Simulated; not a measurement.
The input, for the program:

```yaml
crystal:
  periodic: [false, false, false]
  atoms:
    - {symbol: Zr, position_ang: [0.000000, 0.000000, 0.000000]}
    - {symbol: O, position_ang: [0.000000, 0.000000, 1.703661]}
basis:
  gaussian: {orbitals: def2-SVP}
magnetization: {spin_polarized: true, initial_magnetization: 2}
hamiltonian: {xc: {name: r2SCAN}}
output: {forces: true}
```

```sh
$ dft run in.yaml --threads 1 --pin off --events-out ev --progress --plain --max-ram 4096MiB --backend cpu
```

Output:

```
421 factors; their error is unknown
mean field evaluation 1: about -3314.6915 eV, gradient 4.9e1 eV
mean field evaluation 2: about -3114.1659 eV, gradient 1.6e2 eV
mean field evaluation 4: about -3323.6611 eV, gradient 1.1e1 eV
mean field evaluation 8: about -3324.2851 eV, gradient 4.6e-2 eV
mean field evaluation 16: about -3324.2371 eV, gradient 3.3e0 eV
mean field evaluation 32: about -3324.2320 eV, gradient 3.3e0 eV
mean field evaluation 64: about -3322.8307 eV, gradient 1.4e0 eV
mean field -3324.27387492 eV, -122.1648116295 hartree, gradient 6.3e-6 eV, S^2 2.011868; 10 other end points of the search recorded, 0 dependent functions left out
the calculation of the forces begins
reference -3324.27391355 eV, -122.1648130490 hartree; 11, 9 occupied and 34, 36 virtual orbitals, 421 factors
Total energy: -3324.27391355 eV, -122.1648130490 hartree
Atom 0 at     0.000000     0.000000     0.000000 Å, force     0.000000    -0.000000    -1.679602 eV/Å
Atom 1 at     0.000000     0.000000     1.703661 Å, force    -0.000000     0.000000     1.679602 eV/Å
Dipole moment:     0.000000    -0.000000    -0.790659 e Å
```

Forces (eV/Å):
```
Zr   0.000  0.000 -1.680
O    0.000  0.000  1.680
```

Ran on 1 thread of AMD EPYC 7R13, shared host: 12 s wall, 0.19 GiB peak host memory.
